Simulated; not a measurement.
```yaml
crystal:
  periodic: [false, false, false]
  atoms:
    - {symbol: C, position_ang: [0.101386, 1.097753, -0.037683]}
    - {symbol: N, position_ang: [-0.327045, -0.416863, -0.163829]}
    - {symbol: C, position_ang: [-0.228653, -1.721459, 0.016846]}
    - {symbol: S, position_ang: [-0.181779, -3.477759, 0.207774]}
    - {symbol: H, position_ang: [1.044272, 1.218104, 0.733993]}
    - {symbol: H, position_ang: [-0.835924, 1.765558, 0.375762]}
    - {symbol: H, position_ang: [0.427754, 1.534666, -1.132875]}
basis:
  gaussian: {orbitals: LANL2DZ, nuclear_model: gaussian, point_charges: [{charge: 2.00, position_ang: [3.790, -0.154, 0.307]}]}
hamiltonian: {xc: {name: PBE0-DH}}
accuracy: high
output: {forces: true}
```

```sh
$ dft run in.yaml --threads 2 --pin off --events-out ev --progress --plain --max-ram 22528MiB --backend cpu
```

Q: How does the program answer? (Estimate.)

A: the program gave: The program refused the input.
```
Error: <dir> can't be read: No such file or directory (os error 2)
```
